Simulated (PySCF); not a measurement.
1,1-difluoro-2-chlorocyclopropane, C3H3ClF2.
Numbering: `[F:1][C:2]1([F:3])[CH2:4][C@H:5]1[Cl:6]` (hydrogens: H7, H8 on C4; H9 on C5)

An MMFF94s structure was refined with PBE0-D3(BJ)/def2-SVP geometry optimisation, gas phase (PySCF 2.14.0). Its MMFF94s values:

```csv
coordinate,MMFF94s
F1–C2,1.376 Å
C2–F3,1.375 Å
C2–C4,1.484 Å
C2–C5,1.481 Å
C4–C5,1.509 Å
C4–H7,1.081 Å
C4–H8,1.082 Å
C5–Cl6,1.742 Å
C5–H9,1.081 Å
F1–C2–F3,107.4°
F1–C2–C5,120.8°
C2–C5–C4,59.5°
C2–C5–Cl6,121.2°
F3–C2–C4,119.8°
F3–C2–C5,122.2°
C4–C2–C5,61.2°
C4–C5–Cl6,118.9°
F1–C2–C4–C5,-111°
F1–C2–C5–C4,109°
C2–C4–C5–Cl6,-111°
```

Problem. How do these coordinates change at the PBE0-D3(BJ)/def2-SVP level?

Solution. 
```csv
coordinate,PBE0-D3(BJ)/def2-SVP (Å or °),change
C2–F3,1.329,-0.046
F1–C2,1.336,-0.040
C4–C5,1.525,+0.016
C5–H9,1.093,+0.012
C4–H7,1.093,+0.012
C4–H8,1.093,+0.011
C2–C4,1.479,-0.005
C5–Cl6,1.746,+0.004
C2–C5,1.483,+0.002
F1–C2–F3,110.4,+3.0
F3–C2–C5,119.7,-2.5
F1–C2–C5,118.4,-2.4
C4–C5–Cl6,120.1,+1.2
C2–C5–Cl6,120.1,-1.1
C4–C2–C5,62.0,+0.8
C2–C5–C4,58.9,-0.6
F3–C2–C4,119.5,-0.3
F1–C2–C4–C5,-108,+3
C2–C4–C5–Cl6,-109,+2
F1–C2–C5–C4,110,+1
```

The energy falls by 11.9 kJ/mol over 8 energy and gradient evaluations, the largest force component goes from 0.0330 to 3.0e-04 Eh/bohr, and the atoms move by 0.040 Å rms after alignment. The bond that changes most is C2–F3 (CF2 carbon to fluorine of a CF2 group), which shortens by 0.046 Å. Bonds longer at the end by more than 0.005 Å: 4 of 9; shorter: 3. Rotational constants go from 5537, 1885, 1706 to 5580, 1945, 1768 MHz.

The run used 103 basis functions and 51 SCF cycles in all. Time: 32 s. Hardware: x86-64 server, one thread, no GPU, on a shared host.

Not checked by PBE0-D3(BJ)/def2-SVP frequencies.
